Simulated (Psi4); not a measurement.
# [HO2]− (hydroperoxide(1-)): B2PLYP/def2-TZVPPD (density fitting for correlation)

What is the energy change on altering one bond length of [HO2]− (hydroperoxide(1-)) at B2PLYP/def2-TZVPPD (density fitting for correlation)? Input form: a Python script.

The calculation is run with Psi4 1.11.

3 further runs of the same task are left out: 3 set aside as unsound or not needed.

### Step 1. The molecule

The species is [HO2]− (3 atoms), meant as a singlet with charge -1. SMILES: `[O-]O`. The coordinates come from a PBE0-D4/def2-TZVPD relaxation.

Bond lengths: O1–O2 1.479 Å, O2–H3 0.961 Å. Angles: O1–O2–H3 100.1°.

### Step 2. The energy at B2PLYP/def2-TZVPPD (density fitting for correlation)

File ho2.py:

```python
import psi4

psi4.set_memory('1600 MB')
psi4.set_num_threads(1)
psi4.set_output_file('ho2.out', False)

molecule = psi4.geometry("""
-1 1
O     -0.67606842     1.93808422    -0.15274656
O     -0.45780505    -0.84259108    -0.34156800
H      1.13389237    -1.09551203     0.49429566
units bohr
symmetry c1
""")

options = {'basis': 'def2-TZVPPD', 'puream': True, 'e_convergence': 1e-09, 'd_convergence': 1e-08, 'scf_type': 'pk', 'dft_radial_points': 99, 'dft_spherical_points': 590, 'num_frozen_docc': 2}
psi4.set_options(options)

energy_value, wavefunction = psi4.energy("b2plyp", return_wfn=True)
print(f'total energy {energy_value:.8f} hartree = {energy_value * 27.211386:.5f} eV')
```

The run is started by

```
$ python ho2.py
```

ho2.out:

```text
Psi4 1.11 release

   => Loading Basis Set <=

    Name: DEF2-TZVPPD
    Role: ORBITAL
    Keyword: BASIS

         ---------------------------------------------------------
                                   SCF
                              RKS Reference
                        1 Threads,   1525 MiB Core
         ---------------------------------------------------------

  ==> Geometry <==

    Molecular point group: c1
    Full point group: Cs

    Geometry (in Bohr), charge = -1, multiplicity = 1:

       Center              X                  Y                   Z               Mass
    ------------   -----------------  -----------------  -----------------  -----------------
         O           -0.107343406602     1.447304697292     0.000000000000    15.994914619570
         O           -0.005574019272    -1.346454517587    -0.000000000000    15.994914619570
         H            1.792081490492    -1.600565536841    -0.000000000000     1.007825032230

  Running in c1 symmetry.

  Rotational constants: A =     20.22339  B =      0.91867  C =      0.87876 [cm^-1]
  Rotational constants: A = 606281.97741  B =  27541.18020  C =  26344.44796 [MHz]
  Nuclear repulsion =   29.527067201919131

  Charge       = -1
  Multiplicity = 1
  Electrons    = 18
  Nalpha       = 9
  Nbeta        = 9

  ==> Algorithm <==

  SCF Algorithm Type is PK.
  DIIS enabled.
  MOM disabled.
  Fractional occupation disabled.
  Guess Type is SAD.
  Energy threshold   = 1.00e-09
  Density threshold  = 1.00e-08
  Integral threshold = 1.00e-12

  ==> Primary Basis <==

  Basis Set: DEF2-TZVPPD
    Blend: DEF2-TZVPPD
    Number of shells: 35
    Number of basis functions: 97
    Number of Cartesian functions: 110
    Spherical Harmonics?: true
    Max angular momentum: 3

  ==> DFT Potential <==

   => LibXC <=

    Version 7.1.2

   => Composite Functional: B2PLYP <=

    B2PLYP Double Hybrid Exchange-Correlation Functional

    Deriv               =              1
    GGA                 =           TRUE
    Meta                =          FALSE

    Exchange Hybrid     =           TRUE
    MP2 Hybrid          =           TRUE

   => Exchange Functionals <=

    0.4700     XC_GGA_X_B88

   => Exact (HF) Exchange <=

    0.5300               HF

   => Correlation Functionals <=

    0.7300     XC_GGA_C_LYP

   => MP2 Correlation <=

    0.2700       MP2

   => LibXC Density Thresholds  <==

    XC_GGA_C_LYP:  1.00E-14
    XC_GGA_X_B88:  1.00E-15

   => Molecular Quadrature <=

    Radial Scheme          =       TREUTLER
    Pruning Scheme         =           NONE
    Nuclear Scheme         =       TREUTLER

    Blocking Scheme        =         OCTREE
    BS radius alpha        =              1
    Pruning alpha          =              1
    Radial Points          =             99
    Spherical Points       =            590
    Total Points           =         171971
    Total Blocks           =           1337
    Max Points             =            256
    Max Functions          =             96
    Weights Tolerance      =       1.00E-15

  ==> Integral Setup <==

  Using in-core PK algorithm.
   Calculation information:
      Number of atoms:                   3
      Number of AO shells:              35
      Number of primitives:             55
      Number of atomic orbitals:       110
      Number of basis functions:        97

      Integral cutoff                 1.00e-12
      Number of threads:                 1

  Performing in-core PK
  Using 22595762 doubles for integral storage.
  We computed 196823 shell quartets total.
  Whereas there are 198765 unique shell quartets.

  ==> DiskJK: Disk-Based J/K Matrices <==

    J tasked:                  Yes
    K tasked:                  Yes
    wK tasked:                  No
    Memory [MiB]:              692
    Schwarz Cutoff:          1E-12

  Cached 100.0% of DFT collocation blocks in 0.441 [GiB].

  Minimum eigenvalue in the overlap matrix is 4.6286770519E-04.
  Reciprocal condition number of the overlap matrix is 7.0062998151E-05.
    Using symmetric orthogonalization.

  ==> Pre-Iterations <==

  SCF Guess: Superposition of Atomic Densities via on-the-fly atomic UHF (no occupation information).

   -------------------------
    Irrep   Nso     Nmo
   -------------------------
     A         97      97
   -------------------------
    Total      97      97
   -------------------------

  ==> Iterations <==

                        Total Energy        Delta E     RMS |[F,P]|

   @RKS iter SAD:  -149.90754652665328   -1.49908e+02   0.00000e+00
   @RKS iter   1:  -150.57876595884071   -6.71219e-01   6.32695e-03 DIIS/ADIIS
   @RKS iter   2:  -150.36664729771610    2.12119e-01   9.80293e-03 DIIS/ADIIS
   @RKS iter   3:  -150.74293788591487   -3.76291e-01   1.18079e-03 DIIS/ADIIS
   @RKS iter   4:  -150.74608149289719   -3.14361e-03   6.91291e-04 DIIS/ADIIS
   @RKS iter   5:  -150.74761495810114   -1.53347e-03   1.06255e-04 DIIS/ADIIS
   @RKS iter   6:  -150.74767517059939   -6.02125e-05   2.20277e-05 DIIS
   @RKS iter   7:  -150.74768114046492   -5.96987e-06   5.55219e-06 DIIS
   @RKS iter   8:  -150.74768150312204   -3.62657e-07   7.95317e-07 DIIS
   @RKS iter   9:  -150.74768151281705   -9.69501e-09   1.32516e-07 DIIS
   @RKS iter  10:  -150.74768151303317   -2.16119e-10   2.79208e-08 DIIS
   @RKS iter  11:  -150.74768151304451   -1.13403e-11   6.14565e-09 DIIS
  Energy and wave function converged.

  ==> Post-Iterations <==

   Electrons on quadrature grid:
      Ntotal   =   18.0000000086 ; deviation = 8.566e-09

    Orbital Energies [Eh]
    ---------------------

    Doubly Occupied:

       1A    -19.497162     2A    -19.421105     3A     -0.921312
       4A     -0.650593     5A     -0.294174     6A     -0.184910
       7A     -0.181537     8A     -0.035864     9A     -0.010122

    Virtual:

      10A      0.198878    11A      0.223266    12A      0.261055
      13A      0.271860    14A      0.296559    15A      0.306119
      16A      0.311518    17A      0.387176    18A      0.410916
      19A      0.414884    20A      0.470624    21A      0.503085
      22A      0.514056    23A      0.654016    24A      0.665478
      25A      0.684935    26A      0.723260    27A      0.733523
      28A      0.739753    29A      0.761349    30A      0.770486
      31A      0.785904    32A      0.842004    33A      0.938194
      34A      0.970848    35A      0.999388    36A      1.112444
      37A      1.143450    38A      1.164331    39A      1.188515
      40A      1.236976    41A      1.307887    42A      1.428274
      43A      1.511714    44A      1.625042    45A      1.874317
      46A      2.015309    47A      2.118795    48A      2.137306
      49A      2.217791    50A      2.261675    51A      2.447067
      52A      2.460390    53A      2.562981    54A      2.783749
      55A      2.992133    56A      3.075850    57A      3.204757
      58A      3.235500    59A      3.359537    60A      3.455393
      61A      3.582928    62A      3.631197    63A      3.700035
      64A      3.785566    65A      4.172150    66A      4.174777
      67A      4.384838    68A      4.409898    69A      4.634406
      70A      4.669751    71A      5.249310    72A      5.388290
      73A      5.468925    74A      5.522786    75A      5.528820
      76A      5.669908    77A      5.684532    78A      5.750078
      79A      5.972008    80A      6.308351    81A      6.309725
      82A      6.708370    83A      6.880197    84A      6.901625
      85A      6.902800    86A      6.937891    87A      6.952961
      88A      7.113995    89A      7.131523    90A      7.310050
      91A      7.387622    92A      7.463339    93A      7.739159
      94A      7.952299    95A      8.502066    96A     44.297731
      97A     44.984258

    Final Occupation by Irrep:
              A
    DOCC [     9 ]
    NA   [     9 ]
    NB   [     9 ]

  @RKS Final Energy:  -150.74768151304451

   => Energetics <=

    Nuclear Repulsion Energy =             29.5270672019191309
    One-Electron Energy =                -272.0593373574188263
    Two-Electron Energy =                 100.2565865232888314
    DFT Exchange-Correlation Energy =      -8.4719978808336496
    Empirical Dispersion Energy =           0.0000000000000000
    VV10 Nonlocal Energy =                  0.0000000000000000
    Total Energy =                       -150.7476815130445118

Computation Completed

Properties will be evaluated at   0.000000,   0.000000,   0.000000 [a0]

Properties computed using the SCF density matrix

 Multipole Moments:

 ------------------------------------------------------------------------------------
     Multipole            Electronic (a.u.)      Nuclear  (a.u.)        Total (a.u.)
 ------------------------------------------------------------------------------------

 L = 1.  Multiply by 2.5417464519 to convert [e a0] to [Debye]
 Dipole X            :         -0.2833563            0.8887421            0.6053858
 Dipole Y            :         -0.0193715           -0.7937641           -0.8131356
 Dipole Z            :          0.0000000           -0.0000000            0.0000000
 Magnitude           :                                                    1.0137462

 ------------------------------------------------------------------------------------

	total time  =          5 seconds =       0.08 minutes

   => Loading Basis Set <=

    Name: (DEF2-TZVPPD AUX)
    Role: RIFIT
    Keyword: DF_BASIS_MP2

	 --------------------------------------------------------
	                          DF-MP2
	      2nd-Order Density-Fitted Moller-Plesset Theory
	              RMP2 Wavefunction,   1 Threads

	 --------------------------------------------------------

   => Auxiliary Basis Set <=

  Basis Set: (DEF2-TZVPPD AUX)
    Blend: DEF2-TZVPPD-RI
    Number of shells: 65
    Number of basis functions: 223
    Number of Cartesian functions: 275
    Spherical Harmonics?: true
    Max angular momentum: 4

	 --------------------------------------------------------
	                 NBF =    97, NAUX =   223
	 --------------------------------------------------------
	   CLASS    FOCC     OCC    AOCC    AVIR     VIR    FVIR
	   PAIRS       2       9       7      88      88       0
	 --------------------------------------------------------

	-----------------------------------------------------------
	 ==================> DF-MP2 Energies <====================
	-----------------------------------------------------------
	 Reference Energy          =    -150.7476815130445118 [Eh]
	 Singles Energy            =      -0.0000000000000000 [Eh]
	 Same-Spin Energy          =      -0.1611396886787815 [Eh]
	 Opposite-Spin Energy      =      -0.4630158839156094 [Eh]
	 Correlation Energy        =      -0.6241555725943908 [Eh]
	 Total Energy              =    -151.3718370856389015 [Eh]
	-----------------------------------------------------------
	 ================> DF-SCS-MP2 Energies <==================
	-----------------------------------------------------------
	 SCS Same-Spin Scale       =       0.3333333333333333 [-]
	 SCS Opposite-Spin Scale   =       1.2000000000000000 [-]
	 SCS Same-Spin Energy      =      -0.0537132295595938 [Eh]
	 SCS Opposite-Spin Energy  =      -0.5556190606987312 [Eh]
	 SCS Correlation Energy    =      -0.6093322902583250 [Eh]
	 SCS Total Energy          =    -151.3570138033028343 [Eh]
	-----------------------------------------------------------

    B2PLYP Energy Summary
    ---------------------
    DFT Reference Energy                  =  -150.7476815130445118
    Scaled MP2 Correlation                =    -0.1685220046004855
    @Final double-hybrid DFT total energy =  -150.9162035176449876

	total time  =          1 seconds =       0.02 minutes
```

On the terminal:

```text
total energy -150.91620352 hartree = -4106.63907 eV
```

Run time: 7.2 s. Hardware: 1 thread of Intel Xeon Platinum 8488C (Sapphire Rapids), shared host; peak memory 0.83 GiB.

[end of part 1 of 2]
